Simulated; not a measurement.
We consider solid ammonia, described by PBEsol (plane waves, PAW).

Run with plane-wave cutoff 520 eV, 8×8×8 k mesh, Fermi–Dirac smearing 0.01 eV, scalar-relativistic PAW data made under PBE.

Shape and atoms are relaxed at each volume.

The direct gap at Γ against volume; x = 100 ln(V/7.656 Å³). One gap is withheld.

```json
[
 {"V (Å³/atom)": "7.350", "x": "-4.08", "gap (eV)": "?"},
 {"V (Å³/atom)": "7.503", "x": "-2.02", "gap (eV)": "4.419"},
 {"V (Å³/atom)": "7.656", "x": "0.00", "gap (eV)": "4.377"},
 {"V (Å³/atom)": "7.809", "x": "1.98", "gap (eV)": "4.337"},
 {"V (Å³/atom)": "7.963", "x": "3.93", "gap (eV)": "4.302"}
]
```

Fit a straight line to the rows shown, give the volume deformation potential and predict the withheld gap.

Means of the 4 rows: x̄ = 0.973, ȳ = 4.3587 eV. Σ(x − x̄)(y − ȳ) = -0.3878 and Σ(x − x̄)² = 19.663, so the slope is -0.0197 eV per unit of x, and dE_g/d ln V = -2.0 eV. At x = -4.08: 4.3587 + (-0.0197) × (-4.08 − (0.973)) = 4.458 eV. The run gives 4.464 eV, 0.006 eV above the line, as the curve bends the same way over all rows.

Note: the cell comes from a level without a dispersion term, which matters for the spacing of layers, chains or molecules.
